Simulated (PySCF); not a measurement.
# C₅H₇F: NMR shifts at several levels of theory

Aim: compute the NMR shifts of C₅H₇F (`F[C@H]1C=CCC1`) at several levels, and see how far they spread and what each costs.

Programs: PySCF 2.14.0, with density-fitted response routines of our own. Each step states its level of theory. These are calculated values for one molecule in the gas phase, unless marked as measured. Atoms count from 0, in the outputs and in this text.

## 1. The molecule as given

13 atoms, charge 0, multiplicity 1; geometry from: GFN2-xTB. The atoms were then displaced at random by about 0.01 Å, so the start is not that level's minimum.

Bonds of the start (Å): F0–C1 1.41, C1–C2 1.50, C2–C3 1.28, C3–C4 1.53, C4–C5 1.53, C5–C1 1.54, C1–H6 1.10, C2–H7 1.11, C3–H8 1.07, C4–H9 1.08, C4–H10 1.11, C5–H11 1.09, C5–H12 1.10.

## 2. Geometry optimisation at PBE0-D3(BJ)/def2-SVP

Job settings and geometry (Å):

```
{"job": {"xc": "PBE0", "basis": "def2-SVP", "d3": "d3bj", "grid": 1, "shake": 0.01, "kind": "geom"}, "charge": 0, "multiplicity": 1}
F      1.416570    -1.839640    -0.570490
C      0.758870    -0.916610     0.264100
C      1.242330     0.483970     0.037450
C      0.299840     1.334180    -0.155450
C     -1.076770     0.659890    -0.107040
C     -0.741970    -0.828970    -0.046660
H      0.991740    -1.272750     1.281910
H      2.329820     0.712780     0.052140
H      0.358610     2.396630    -0.297570
H     -1.692640     0.924300    -0.948500
H     -1.621740     0.981440     0.808380
H     -1.328340    -1.367030     0.699090
H     -0.930490    -1.285070    -1.027680
```

Launch:

```sh
OMP_NUM_THREADS=1 python probes_run.py task.json out
```

One launch serves the whole session: the jobs run in the order shown.

The program printed:

```text
step   0  E = -294.02028098  max force = 0.072937
step   1  E = -294.02471248  max force = 0.019616
step   2  E = -294.02615342  max force = 0.008399
step   3  E = -294.02642007  max force = 0.008162
step   4  E = -294.02669977  max force = 0.000551
step   5  E = -294.02670678  max force = 0.000234
optimisation converged
```

Run time: 27 s. Hardware: 1 thread of Arm Neoverse V2, shared host; peak memory 0.51 GiB.

Relaxation path:

```tsv
step	energy from step 0 (eV)	largest force component (eV/Å)
0	0.0000	3.7506
1	-0.1206	1.0087
2	-0.1598	0.4319
3	-0.1671	0.4197
4	-0.1747	0.0283
5	-0.1749	0.0120
```

Distances of close pairs at the start and the end, largest changes first:

```tsv
bond	before (Å)	after (Å)	change (Å)
C2–C3	1.284	1.336	+0.052
C3–C4	1.534	1.503	-0.031
C4–H9	1.076	1.102	+0.027
F0–C1	1.408	1.381	-0.027
C3–H8	1.074	1.093	+0.020
C2–H7	1.111	1.092	-0.019
C4–C5	1.527	1.537	+0.010
C5–H11	1.091	1.099	+0.008
```

The next job starts from the end point, and lists it.

```tsv
at the end point	value
point group (found at 0.08 Å tolerance)	C1
rotational constants (GHz, main isotopes)	6.981, 3.258, 2.417
dipole moment (D)	2.01
```

## 3. NMR shieldings: PBE0/pcSseg-1

Job settings and geometry (Å):

```
{"job": {"kind": "nmr", "xc": "PBE0", "basis": "pcSseg-1", "pop": false}, "charge": 0, "multiplicity": 1}
F      0.924373    -2.183676    -0.315221
C      0.681361    -0.969529     0.296185
C      1.251332     0.183299    -0.475675
C      0.366420     1.177495    -0.587267
C     -0.943661     0.844805     0.069014
C     -0.817495    -0.661014     0.349526
H      1.137885    -1.034809     1.302605
H      2.281685     0.190648    -0.837801
H      0.564220     2.140956    -1.064435
H     -1.812484     1.097180    -0.560757
H     -1.064816     1.425492     1.001460
H     -1.294740    -0.979701     1.286535
H     -1.273566    -1.236499    -0.471118
```

Level: GIAO PBE0/pcSseg-1 NMR shielding, non-relativistic, gas phase.

The program printed:

```text
coarse grid: 10856 points
cycle   1  E = -294.1080278016  dE =  7.354e-01  |g| = 5.060e-01  |ddm| = 3.118e+00
cycle   2  E = -294.0886329530  dE =  1.939e-02  |g| = 6.496e-01  |ddm| = 8.676e-01
cycle   3  E = -294.1573326461  dE = -6.870e-02  |g| = 5.642e-02  |ddm| = 4.920e-01
cycle   4  E = -294.1577641838  dE = -4.315e-04  |g| = 3.088e-02  |ddm| = 6.190e-02
cycle   5  E = -294.1579707356  dE = -2.066e-04  |g| = 4.661e-03  |ddm| = 2.807e-02
cycle   6  E = -294.1579732660  dE = -2.530e-06  |g| = 3.058e-03  |ddm| = 5.770e-03
final grid: 105248 points
cycle   7  E = -294.2012609809  dE = -2.829e-05  |g| = 8.353e-03  |ddm| = 2.760e-02
cycle   8  E = -294.2012389986  dE =  2.198e-05  |g| = 1.294e-02  |ddm| = 1.671e-02
cycle   9  E = -294.2012779501  dE = -3.895e-05  |g| = 1.322e-03  |ddm| = 1.006e-02
cycle  10  E = -294.2012783651  dE = -4.151e-07  |g| = 3.148e-04  |ddm| = 1.236e-03
cycle  11  E = -294.2012783872  dE = -2.202e-08  |g| = 1.189e-04  |ddm| = 3.504e-04
cycle  12  E = -294.2012783894  dE = -2.218e-09  |g| = 2.346e-05  |ddm| = 1.014e-04
cycle  13  E = -294.2012783895  dE = -9.572e-11  |g| = 3.353e-06  |ddm| = 2.127e-05
converged SCF energy = -294.2012783895

GIAO shielding tensors (ppm)
atom      isotropic    diamagn.    paramagn.     s11        s22        s33       span
  0 F      369.521     471.584    -102.063    339.041    370.105    399.417     60.377
  1 C       84.949     242.415    -157.466     43.968     79.364    131.514     87.545
  2 C       42.978     255.034    -212.056    -65.714     60.093    134.556    200.270
  3 C       40.855     254.947    -214.092    -72.485     48.960    146.089    218.574
  4 C      150.580     246.919     -96.340    130.955    149.401    171.383     40.428
  5 C      150.554     247.082     -96.529    122.342    157.055    172.264     49.922
  6 H       25.604      28.848      -3.244     22.708     26.037     28.068      5.360
  7 H       25.115      30.297      -5.183     23.471     24.949     26.923      3.452
  8 H       25.171      30.202      -5.032     23.654     25.018     26.840      3.186
  9 H       28.836      29.028      -0.192     24.606     26.796     35.105     10.499
 10 H       29.015      29.086      -0.071     25.008     26.852     35.185     10.177
 11 H       29.008      29.190      -0.182     25.009     27.543     34.472      9.462
 12 H       29.450      29.509      -0.059     25.181     28.598     34.571      9.390
```

Run time: 9.1 s. Hardware: 1 thread of Arm Neoverse V2, shared host; peak memory 0.73 GiB.

Shifts follow as δ = σ(reference) − σ, with reference shieldings (ppm) from runs at the same level and on the same kind of geometry: 1H TMS 31.27, 13C TMS 184.4, 19F CFCl3 177.2. The references are single molecules in the gas phase, so shifts against H2O, NH3, PH3, H3PO4 or CFCl3 are not on the usual liquid scales and can be off by tens of ppm.

```tsv
atoms	environment	σ (ppm)	δ (ppm)	δ scaled to CDCl3
C3	alkene CH	40.9	143.6	138.9
C2	alkene CH	43.0	141.4	136.8
C1	allylic sp3 CH bonded to F	84.9	99.5	96.1
C5	sp3 CH2 in a ring	150.6	33.9	32.4
C4	allylic sp3 CH2	150.6	33.8	32.3
H7	hydrogen on an alkene CH	25.11	6.15	6.05
H8	hydrogen on an alkene CH	25.17	6.10	5.99
H6	hydrogen on an allylic sp3 CH bonded to F	25.60	5.66	5.58
H9	hydrogen on an allylic sp3 CH2	28.84	2.43	2.52
H11	hydrogen on an sp3 CH2 in a ring	29.01	2.26	2.36
H10	hydrogen on an allylic sp3 CH2	29.02	2.25	2.35
H12	hydrogen on an sp3 CH2 in a ring	29.45	1.82	1.94
F0	fluorine on an sp3 carbon	369.5	-192.3	–
```

The scaled column applies a straight-line fit of computed shieldings to shifts measured in CDCl3, and one for carbons that bear F (root-mean-square error 0.21 ppm for H, 2.0 ppm for C).

Ring of atoms C1, C2, C3, C4, C5: NICS(0) -3.0, NICS(1) -3.8, NICS(1)zz -3.5 ppm (means of both faces).

## 4. Shielding tensors: mPW1PW91/pcSseg-1

The job, as its differences from that of step 3:

```diff
@@ -1,2 +1,2 @@
-{"job": {"kind": "nmr", "xc": "PBE0", "basis": "pcSseg-1", "pop": false}, "charge": 0, "multiplicity": 1}
+{"job": {"kind": "nmr", "xc": "mPW1PW91", "basis": "pcSseg-1", "pop": false}, "charge": 0, "multiplicity": 1}
 F      0.924373    -2.183676    -0.315221
```

With the program's defaults for keys left out, this is: GIAO mPW1PW91/pcSseg-1 NMR shielding, non-relativistic, gas phase.

The program printed:

```text
coarse grid: 10856 points
cycle   1  E = -294.3690441275  dE =  7.350e-01  |g| = 5.180e-01  |ddm| = 3.120e+00
cycle   2  E = -294.3483054926  dE =  2.074e-02  |g| = 6.677e-01  |ddm| = 8.800e-01
cycle   3  E = -294.4200741621  dE = -7.177e-02  |g| = 5.828e-02  |ddm| = 5.019e-01
cycle   4  E = -294.4205474194  dE = -4.733e-04  |g| = 3.121e-02  |ddm| = 6.372e-02
cycle   5  E = -294.4207597656  dE = -2.123e-04  |g| = 4.693e-03  |ddm| = 2.821e-02
cycle   6  E = -294.4207623347  dE = -2.569e-06  |g| = 3.078e-03  |ddm| = 5.828e-03
final grid: 105248 points
cycle   7  E = -294.4649032411  dE = -2.917e-05  |g| = 6.864e-03  |ddm| = 2.587e-02
cycle   8  E = -294.4648843146  dE =  1.893e-05  |g| = 1.129e-02  |ddm| = 1.430e-02
cycle   9  E = -294.4649148797  dE = -3.057e-05  |g| = 9.237e-04  |ddm| = 8.745e-03
cycle  10  E = -294.4649150851  dE = -2.053e-07  |g| = 2.438e-04  |ddm| = 9.030e-04
cycle  11  E = -294.4649150981  dE = -1.302e-08  |g| = 9.570e-05  |ddm| = 2.717e-04
cycle  12  E = -294.4649150995  dE = -1.372e-09  |g| = 1.847e-05  |ddm| = 8.109e-05
cycle  13  E = -294.4649150995  dE = -5.355e-11  |g| = 2.489e-06  |ddm| = 1.539e-05
converged SCF energy = -294.4649150995

GIAO shielding tensors (ppm)
atom      isotropic    diamagn.    paramagn.     s11        s22        s33       span
  0 F      369.915     471.792    -101.876    339.698    370.358    399.690     59.992
  1 C       84.162     242.499    -158.337     43.240     78.590    130.655     87.415
  2 C       42.144     255.006    -212.862    -66.873     59.529    133.775    200.647
  3 C       39.976     254.946    -214.969    -73.657     48.333    145.253    218.909
  4 C      149.666     246.898     -97.232    130.151    148.494    170.352     40.201
  5 C      149.579     247.094     -97.515    121.505    155.986    171.247     49.742
  6 H       25.680      28.893      -3.213     22.788     26.128     28.123      5.335
  7 H       25.184      30.366      -5.182     23.545     25.021     26.986      3.442
  8 H       25.239      30.276      -5.037     23.734     25.084     26.898      3.164
  9 H       28.896      29.065      -0.170     24.703     26.859     35.125     10.422
 10 H       29.073      29.129      -0.056     25.103     26.916     35.200     10.097
 11 H       29.066      29.229      -0.163     25.094     27.613     34.493      9.399
 12 H       29.491      29.547      -0.056     25.252     28.653     34.566      9.314
```

Run time: 9.2 s. Hardware: 1 thread of Arm Neoverse V2, shared host; peak memory 0.73 GiB.

Key values: δ C3 143.6, C2 141.4, C1 99.4, C5 34.0, H7 6.13, H8 6.08 ppm.

## 5. Nuclear shieldings: WP04/pcSseg-1

The job, as its differences from that of step 4:

```diff
@@ -1,2 +1,2 @@
-{"job": {"kind": "nmr", "xc": "mPW1PW91", "basis": "pcSseg-1", "pop": false}, "charge": 0, "multiplicity": 1}
+{"job": {"kind": "nmr", "xc": "WP04", "basis": "pcSseg-1", "pop": false}, "charge": 0, "multiplicity": 1}
 F      0.924373    -2.183676    -0.315221
```

Level: GIAO WP04/pcSseg-1 NMR shielding, non-relativistic, gas phase.

The program printed:

```text
coarse grid: 10856 points
cycle   1  E = -301.0016698176  dE =  6.211e-01  |g| = 8.410e-01  |ddm| = 3.218e+00
cycle   2  E = -300.8917973917  dE =  1.099e-01  |g| = 1.191e+00  |ddm| = 1.505e+00
cycle   3  E = -301.1273381368  dE = -2.355e-01  |g| = 1.181e-01  |ddm| = 9.737e-01
cycle   4  E = -301.1296376385  dE = -2.300e-03  |g| = 4.791e-02  |ddm| = 1.138e-01
cycle   5  E = -301.1301389921  dE = -5.014e-04  |g| = 9.188e-03  |ddm| = 4.291e-02
cycle   6  E = -301.1301460850  dE = -7.093e-06  |g| = 7.202e-03  |ddm| = 1.176e-02
cycle   7  E = -301.1301593086  dE = -1.322e-05  |g| = 9.298e-04  |ddm| = 5.738e-03
cycle   8  E = -301.1301594926  dE = -1.840e-07  |g| = 2.713e-04  |ddm| = 9.886e-04
final grid: 105248 points
cycle   9  E = -301.1939291387  dE = -5.500e-05  |g| = 8.511e-03  |ddm| = 3.269e-02
cycle  10  E = -301.1939097453  dE =  1.939e-05  |g| = 1.337e-02  |ddm| = 1.569e-02
cycle  11  E = -301.1939452496  dE = -3.550e-05  |g| = 1.095e-03  |ddm| = 9.433e-03
cycle  12  E = -301.1939454626  dE = -2.130e-07  |g| = 2.794e-04  |ddm| = 1.025e-03
cycle  13  E = -301.1939454756  dE = -1.304e-08  |g| = 4.336e-05  |ddm| = 2.151e-04
cycle  14  E = -301.1939454758  dE = -2.225e-10  |g| = 2.825e-05  |ddm| = 5.696e-05
converged SCF energy = -301.1939454758

GIAO shielding tensors (ppm)
atom      isotropic    diamagn.    paramagn.     s11        s22        s33       span
  0 F      365.685     474.909    -109.224    333.085    362.903    401.067     67.982
  1 C       69.820     245.046    -175.226     27.679     64.235    117.548     89.869
  2 C       32.467     256.120    -223.653    -76.754     50.616    123.538    200.292
  3 C       29.909     256.205    -226.296    -83.154     38.987    133.893    217.047
  4 C      136.648     249.055    -112.406    117.443    135.257    157.244     39.801
  5 C      136.471     249.031    -112.560    108.988    142.267    158.157     49.168
  6 H       26.113      29.441      -3.328     23.402     26.715     28.223      4.821
  7 H       25.701      30.893      -5.192     24.143     25.559     27.401      3.258
  8 H       25.766      30.823      -5.057     24.358     25.660     27.281      2.923
  9 H       29.238      29.414      -0.176     25.456     27.334     34.923      9.467
 10 H       29.399      29.751      -0.352     25.810     27.391     34.995      9.186
 11 H       29.399      29.620      -0.221     25.761     28.113     34.323      8.562
 12 H       29.684      30.256      -0.573     25.827     28.983     34.242      8.415
```

It took 9.2 s on 1 thread of Arm Neoverse V2, shared host; peak memory 0.73 GiB.

This run: δ C3 142.5, C2 140.0, C1 102.6, C5 36.0, H7 5.86, H8 5.80 ppm.

## 6. Nuclear shieldings: B97-2/pcSseg-1

The job, as its differences from that of step 5:

```diff
@@ -1,2 +1,2 @@
-{"job": {"kind": "nmr", "xc": "WP04", "basis": "pcSseg-1", "pop": false}, "charge": 0, "multiplicity": 1}
+{"job": {"kind": "nmr", "xc": "B97-2", "basis": "pcSseg-1", "pop": false}, "charge": 0, "multiplicity": 1}
 F      0.924373    -2.183676    -0.315221
```

With the program's defaults for keys left out, this is: GIAO B97-2/pcSseg-1 NMR shielding, non-relativistic, gas phase.

The program printed:

```text
coarse grid: 10856 points
cycle   1  E = -294.3450591067  dE =  7.011e-01  |g| = 5.382e-01  |ddm| = 3.134e+00
cycle   2  E = -294.3157585198  dE =  2.930e-02  |g| = 7.189e-01  |ddm| = 9.496e-01
cycle   3  E = -294.3992388197  dE = -8.348e-02  |g| = 6.235e-02  |ddm| = 5.575e-01
cycle   4  E = -294.3998354158  dE = -5.966e-04  |g| = 3.129e-02  |ddm| = 6.855e-02
cycle   5  E = -294.4000498100  dE = -2.144e-04  |g| = 4.854e-03  |ddm| = 2.847e-02
cycle   6  E = -294.4000523035  dE = -2.494e-06  |g| = 3.391e-03  |ddm| = 6.363e-03
cycle   7  E = -294.4000552595  dE = -2.956e-06  |g| = 3.624e-04  |ddm| = 2.917e-03
final grid: 105248 points
cycle   8  E = -294.4336130233  dE = -5.644e-05  |g| = 6.473e-03  |ddm| = 3.108e-02
cycle   9  E = -294.4336073203  dE =  5.703e-06  |g| = 8.947e-03  |ddm| = 9.773e-03
cycle  10  E = -294.4336184737  dE = -1.115e-05  |g| = 5.344e-04  |ddm| = 6.358e-03
cycle  11  E = -294.4336185198  dE = -4.614e-08  |g| = 2.475e-04  |ddm| = 5.838e-04
cycle  12  E = -294.4336185338  dE = -1.394e-08  |g| = 7.652e-05  |ddm| = 2.680e-04
cycle  13  E = -294.4336185352  dE = -1.445e-09  |g| = 1.446e-05  |ddm| = 7.071e-05
cycle  14  E = -294.4336185353  dE = -5.070e-11  |g| = 2.530e-06  |ddm| = 1.228e-05
converged SCF energy = -294.4336185353

GIAO shielding tensors (ppm)
atom      isotropic    diamagn.    paramagn.     s11        s22        s33       span
  0 F      368.932     471.865    -102.933    338.333    369.615    398.848     60.515
  1 C       85.288     242.718    -157.429     44.866     79.781    131.218     86.352
  2 C       45.592     255.056    -209.465    -60.328     62.498    134.605    194.933
  3 C       43.522     254.986    -211.464    -66.729     51.697    145.597    212.326
  4 C      149.837     247.102     -97.265    130.745    148.688    170.076     39.331
  5 C      149.853     247.257     -97.404    122.537    156.057    170.966     48.429
  6 H       25.732      28.994      -3.262     22.852     26.189     28.154      5.302
  7 H       25.277      30.488      -5.211     23.666     25.118     27.048      3.382
  8 H       25.334      30.390      -5.056     23.855     25.181     26.966      3.111
  9 H       28.949      29.145      -0.195     24.799     26.937     35.111     10.312
 10 H       29.125      29.247      -0.123     25.196     26.986     35.192      9.996
 11 H       29.131      29.320      -0.190     25.212     27.694     34.486      9.274
 12 H       29.557      29.694      -0.137     25.364     28.729     34.578      9.214
```

It took 9.2 s on 1 thread of Arm Neoverse V2, shared host; peak memory 0.73 GiB.

This run: δ C3 140.2, C2 138.1, C1 98.4, C4 33.9, H7 6.10, H8 6.04 ppm.

## 7. NMR shieldings: BHandHLYP/pcSseg-1

The job, as its differences from that of step 6:

```diff
@@ -1,2 +1,2 @@
-{"job": {"kind": "nmr", "xc": "B97-2", "basis": "pcSseg-1", "pop": false}, "charge": 0, "multiplicity": 1}
+{"job": {"kind": "nmr", "xc": "BHandHLYP", "basis": "pcSseg-1", "pop": false}, "charge": 0, "multiplicity": 1}
 F      0.924373    -2.183676    -0.315221
```

Method: GIAO BHandHLYP/pcSseg-1 NMR shielding, non-relativistic, gas phase.

The program printed:

```text
coarse grid: 10856 points
cycle   1  E = -294.2798122633  dE =  9.263e-01  |g| = 5.087e-01  |ddm| = 3.085e+00
cycle   2  E = -294.2932322102  dE = -1.342e-02  |g| = 5.154e-01  |ddm| = 6.904e-01
cycle   3  E = -294.3320361369  dE = -3.880e-02  |g| = 4.698e-02  |ddm| = 3.554e-01
cycle   4  E = -294.3323745856  dE = -3.384e-04  |g| = 2.497e-02  |ddm| = 5.228e-02
cycle   5  E = -294.3325185649  dE = -1.440e-04  |g| = 3.876e-03  |ddm| = 2.311e-02
cycle   6  E = -294.3325217246  dE = -3.160e-06  |g| = 1.303e-03  |ddm| = 4.121e-03
final grid: 105248 points
cycle   7  E = -294.3678701457  dE = -1.520e-05  |g| = 3.472e-03  |ddm| = 1.226e-02
cycle   8  E = -294.3678697588  dE =  3.869e-07  |g| = 3.897e-03  |ddm| = 5.393e-03
cycle   9  E = -294.3678727660  dE = -3.007e-06  |g| = 2.635e-04  |ddm| = 2.664e-03
cycle  10  E = -294.3678727769  dE = -1.090e-08  |g| = 1.511e-04  |ddm| = 3.153e-04
cycle  11  E = -294.3678727824  dE = -5.462e-09  |g| = 2.786e-05  |ddm| = 1.321e-04
cycle  12  E = -294.3678727825  dE = -1.559e-10  |g| = 9.236e-06  |ddm| = 3.027e-05
converged SCF energy = -294.3678727825

GIAO shielding tensors (ppm)
atom      isotropic    diamagn.    paramagn.     s11        s22        s33       span
  0 F      382.011     472.704     -90.693    354.221    383.302    408.510     54.289
  1 C       87.559     241.969    -154.410     47.834     81.615    133.226     85.392
  2 C       41.479     255.531    -214.052    -75.480     63.987    135.930    211.410
  3 C       38.583     255.413    -216.830    -83.383     51.913    147.220    230.603
  4 C      151.946     246.163     -94.216    133.070    151.152    171.617     38.548
  5 C      150.673     246.266     -95.593    123.285    156.770    171.963     48.677
  6 H       25.991      29.019      -3.028     23.030     26.298     28.646      5.616
  7 H       25.329      30.286      -4.957     23.580     25.009     27.399      3.819
  8 H       25.361      30.244      -4.883     23.735     25.078     27.271      3.537
  9 H       29.109      29.204      -0.095     24.860     26.965     35.500     10.639
 10 H       29.294      29.304      -0.010     25.271     27.047     35.566     10.295
 11 H       29.207      29.281      -0.073     25.128     27.696     34.798      9.670
 12 H       29.619      29.641      -0.022     25.307     28.724     34.826      9.518
```

Run time: 8.8 s. Hardware: 1 thread of Arm Neoverse V2, shared host; peak memory 0.73 GiB.

Key values: δ C3 145.4, C2 142.5, C1 96.4, C5 33.3, H7 6.11, H8 6.08 ppm.

## 8. Shielding tensors: CAM-B3LYP/pcSseg-1

The job, as its differences from that of step 7:

```diff
@@ -1,2 +1,2 @@
-{"job": {"kind": "nmr", "xc": "BHandHLYP", "basis": "pcSseg-1", "pop": false}, "charge": 0, "multiplicity": 1}
+{"job": {"kind": "nmr", "xc": "CAM-B3LYP", "basis": "pcSseg-1", "pop": false}, "charge": 0, "multiplicity": 1}
 F      0.924373    -2.183676    -0.315221
```

Level: GIAO CAM-B3LYP/pcSseg-1 NMR shielding, non-relativistic, gas phase.

The program printed:

```text
coarse grid: 10856 points
cycle   1  E = -294.2915325041  dE =  9.040e-01  |g| = 5.283e-01  |ddm| = 3.107e+00
cycle   2  E = -294.2883432676  dE =  3.189e-03  |g| = 6.214e-01  |ddm| = 7.846e-01
cycle   3  E = -294.3433946611  dE = -5.505e-02  |g| = 5.020e-02  |ddm| = 4.146e-01
cycle   4  E = -294.3437763424  dE = -3.817e-04  |g| = 2.680e-02  |ddm| = 5.406e-02
cycle   5  E = -294.3439392546  dE = -1.629e-04  |g| = 3.913e-03  |ddm| = 2.533e-02
cycle   6  E = -294.3439426085  dE = -3.354e-06  |g| = 1.271e-03  |ddm| = 4.529e-03
final grid: 105248 points
cycle   7  E = -294.3985232727  dE = -2.561e-05  |g| = 4.510e-03  |ddm| = 1.437e-02
cycle   8  E = -294.3985219727  dE =  1.300e-06  |g| = 5.522e-03  |ddm| = 6.952e-03
cycle   9  E = -294.3985274231  dE = -5.450e-06  |g| = 3.861e-04  |ddm| = 3.478e-03
cycle  10  E = -294.3985274471  dE = -2.401e-08  |g| = 1.805e-04  |ddm| = 4.139e-04
cycle  11  E = -294.3985274541  dE = -6.988e-09  |g| = 2.499e-05  |ddm| = 1.498e-04
cycle  12  E = -294.3985274542  dE = -1.249e-10  |g| = 1.311e-05  |ddm| = 3.231e-05
converged SCF energy = -294.3985274542

GIAO shielding tensors (ppm)
atom      isotropic    diamagn.    paramagn.     s11        s22        s33       span
  0 F      373.419     472.198     -98.779    343.184    374.521    402.551     59.367
  1 C       81.920     242.261    -160.342     40.343     75.407    130.009     89.665
  2 C       38.194     255.058    -216.864    -76.066     58.310    132.337    208.403
  3 C       35.853     254.815    -218.962    -83.637     46.519    144.676    228.313
  4 C      149.455     246.470     -97.015    129.596    148.531    170.237     40.641
  5 C      147.895     246.607     -98.713    119.048    154.119    170.517     51.470
  6 H       25.718      28.983      -3.265     22.830     26.190     28.135      5.305
  7 H       25.223      30.310      -5.087     23.522     25.017     27.131      3.609
  8 H       25.258      30.203      -4.945     23.731     25.044     26.998      3.266
  9 H       28.968      29.092      -0.124     24.786     26.978     35.139     10.352
 10 H       29.151      29.229      -0.078     25.176     27.045     35.231     10.055
 11 H       29.062      29.242      -0.180     25.114     27.673     34.398      9.284
 12 H       29.504      29.670      -0.166     25.292     28.724     34.494      9.202
```

Wall time 12 s (1 thread of Arm Neoverse V2, shared host); peak memory 0.73 GiB.

Key values: δ C3 146.6, C2 144.3, C1 100.5, C5 34.6, H7 6.10, H8 6.07 ppm.

(Continued in part 2 of 2.)
